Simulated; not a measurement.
A made-up structure of C₂HOS, doublet:

| atom | x (Å) | y (Å) | z (Å) |
| --- | --- | --- | --- |
| C1 | 0.3592 | 1.2654 | -0.1382 |
| C2 | 0.1683 | 0.1047 | 0.1392 |
| S3 | -0.0073 | -1.5033 | 0.6202 |
| O4 | 0.3565 | -0.9113 | -0.8202 |
| H5 | 0.5178 | 2.2881 | -0.3931 |

It is relaxed with PBE-D4/def2-SVP and then PBE0-D4/def2-TZVP. Atoms count as bonded within 1.22 times the sum of their covalent radii (H–H: 0.88 Å). The end point is not checked to be a true minimum.

(1) Does its bonding change? (Judge from chemistry; the calculation decides.)

Results:

(1) Computed: No: no bond forms or breaks.

Where it ends: The first stage lowers the energy by 1.33 eV in 12 steps. It ends as C₂HOS ([CH][C]1[O][S]1):
```
5
angstrom
C 0.4283 1.3140 -0.4129
C 0.2900 0.0561 -0.2345
S -0.0599 -1.2789 0.8579
O 0.3359 -1.1278 -0.8493
H 0.4003 2.2801 0.0468
```

Labels in which every atom is bracketed show which atoms are joined, not bond orders.

For scale, one of the runs: PBE0-D4/def2-TZVP relaxation, 136 basis functions, launched by `dft run in.yaml --threads 2 --pin off --events-out ev --progress --plain --max-ram 4352MiB`. The run took about 34 s on 2 CPU threads of an Arm Neoverse V2 (shared host).
